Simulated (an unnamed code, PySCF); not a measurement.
A molecule has these computed properties:

```
Quantity                                                                                                                                                                                                                Result
--------------------------------------------------------------------------------------------------------------------------------------------------------------------------------------------------------------  --------------
highest occupied level (CAM-B3LYP/def2-TZVPD, PySCF; gas phase, geometry PBE-D3(BJ)/def2-TZVPD)                                                                                                                       -8.93 eV
atomisation energy (CCSD(T)/CBS(cc-pV(Q+d)Z,cc-pV(5+d)Z) + [CCSDT(Q) - CCSD(T)]/cc-pV(5+d)Z + [CCSDTQ - CCSDT(Q)]/cc-pV(T+d)Z + core + X2C, the unnamed code; electronic, to ground-state atoms. No spin-orbit coupling)  183.6 kcal/mol
highest occupied level (ωB97X/def2-TZVPD, PySCF; gas phase, geometry PBE-D3(BJ)/def2-TZVPD)                                                                                                                          -10.00 eV
orbital gap (CAM-B3LYP/def2-TZVPD, PySCF; gas phase, geometry PBE-D3(BJ)/def2-TZVPD)                                                                                                                                   9.55 eV
mean static polarisability (ωB97X/def2-TZVPD, PySCF; gas phase, geometry PBE-D3(BJ)/def2-TZVPD)                                                                                                                     24.9 bohr³
dipole moment (PBE/def2-TZVPD, PySCF; gas phase, geometry PBE0-D3(BJ)/def2-TZVPD)                                                                                                                                       0.98 D
orbital gap (PBE/def2-TZVPD, PySCF; gas phase, geometry PBE0-D3(BJ)/def2-TZVPD)                                                                                                                                        5.65 eV
dipole moment (ωB97X/def2-TZVPD, PySCF; gas phase, geometry PBE-D3(BJ)/def2-TZVPD)                                                                                                                                      1.05 D
mean static polarisability (PBE/def2-TZVPD, PySCF; gas phase, geometry PBE0-D3(BJ)/def2-TZVPD)                                                                                                                      25.6 bohr³
```

Task: To which candidate do these values belong?
A) CS (SMILES [C-]#[S+])
B) CdS (SMILES [S]=[Cd])
C) H2S (SMILES S)
D) H3S+ (SMILES [SH3+])

Result: C, H2S (SMILES S). The others differ: CS (SMILES [C-]#[S+]) has dipole moment 2.01 D (PBE/def2-TZVPD, PySCF; gas phase, geometry B3LYP-D3(BJ)/def2-TZVPD) and orbital gap 3.97 eV (PBE/def2-TZVPD, PySCF; gas phase, geometry B3LYP-D3(BJ)/def2-TZVPD); CdS (SMILES [S]=[Cd]) has orbital gap 0.32 eV (PBE/def2-TZVPD, PySCF; gas phase, geometry B3LYP-D3(BJ)/def2-TZVPD) and dipole moment 6.46 D (ωB97X/def2-TZVPD, PySCF; gas phase, geometry r2SCAN-D4/def2-TZVPD); H3S+ (SMILES [SH3+]) has highest occupied level -19.60 eV (CAM-B3LYP/def2-TZVPD, PySCF; gas phase, geometry B3LYP-D3(BJ)/def2-TZVPD) and highest occupied level -20.68 eV (ωB97X/def2-TZVPD, PySCF; gas phase, geometry B3LYP-D3(BJ)/def2-TZVPD).

The unnamed code is a program for electronic structure.
